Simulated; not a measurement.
Input file:

```yaml
crystal:
  periodic: [false, false, false]
  atoms:
    - {symbol: B, position_ang: [0.000000, 0.000000, 2.667925]}
    - {symbol: Al, position_ang: [0.000000, 0.000000, -0.908519]}
    - {symbol: H, position_ang: [0.000000, -2.427482, -2.147791]}
    - {symbol: H, position_ang: [0.000000, 2.427482, -2.147791]}
basis:
  gaussian: {orbitals: def2-SVP}
magnetization: {spin_polarized: false, initial_magnetization: 2}
correlation: {active_space: {window: {electrons: 4, orbitals: 4}, states: [{multiplicity: 4, weights: [0]}]}}
scf: {lower_state_search: off}
```

```sh
$ dft run in.yaml --threads 1 --pin off --events-out ev --progress --plain --max-ram 2393MiB
```

(1) One thing in this input was set wrong on purpose, beside settings that are merely unusual. What is the gravest fault, and what does the program do?

Results:

(1) Impossible set of states or weights. How the run ends: refused.
```
Error: set 0 asks for 1 states and needs as many positive weights; it has [0.0]
```

Cost: the run behind this (4 atoms in its input) lasted 0.03 s of wall time on one thread of Intel Xeon Platinum 8488C. The host was shared, and the program was a development build.
